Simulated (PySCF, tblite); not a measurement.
Isomers of C5H11P, one GFN2-xTB conformer each. Single-point energies are computed at PBE0/pcSseg-1 (PySCF, gas phase, no added dispersion term), electronic only.

**Question.** Rank them by PBE0/pcSseg-1 energy, lowest first (kJ/mol).
A. `[CH3:1][P:2]1[CH2:3][CH2:4][CH2:5][CH2:6]1` with C1–P2–C3–C4 -83°, P2–C3–C4–C5 -40°, C3–C4–C5–C6 49°, C4–C5–C6–P2 -36°
B. `[CH3:1][CH2:2][CH:3]1[CH2:4][PH:5][CH2:6]1` with C1–C2–C3–C4 179°, C2–C3–C4–P5 -143°, C3–C4–P5–C6 17°, C4–P5–C6–C3 -17°, C2–C3–C6–P5 142°

**Answer.** A (0.0), B (75.1).

As drawn, the higher has a four-membered ring, which the lower lacks. GFN2-xTB itself gives, in the same order: 0.0, 50.8. Both levels put the same isomer lowest.

**Question.** Which frontier levels, dipoles and rotational constants go with these structures?

**Answer.** 
```tsv
SMILES	HOMO (eV, PBE0/pcSseg-1)	LUMO (eV)	dipole (D)	A, B, C (MHz)
CP1CCCC1	-6.39	1.21	1.48	4336, 2504, 2126
CCC1CPC1	-6.67	0.57	1.52	7307, 1584, 1399
```

**Question.** What happens when harmonic zero-point energies from GFN2-xTB frequencies are added?

**Answer.** 
```tsv
SMILES	ZPE (kJ/mol)	electronic (kJ/mol)	with ZPE (kJ/mol)
CP1CCCC1	389.2	0.0	0.0
CCC1CPC1	385.3	75.1	71.2
```

The zero-point energies span 3.9 kJ/mol. The order is unchanged.

Cost: of two of the runs behind this (PBE0/pcSseg-1 NMR shielding; inputs of 17 atoms), the shorter needed 56 s of wall time and the longer 65 s, on one thread (processor not recorded).
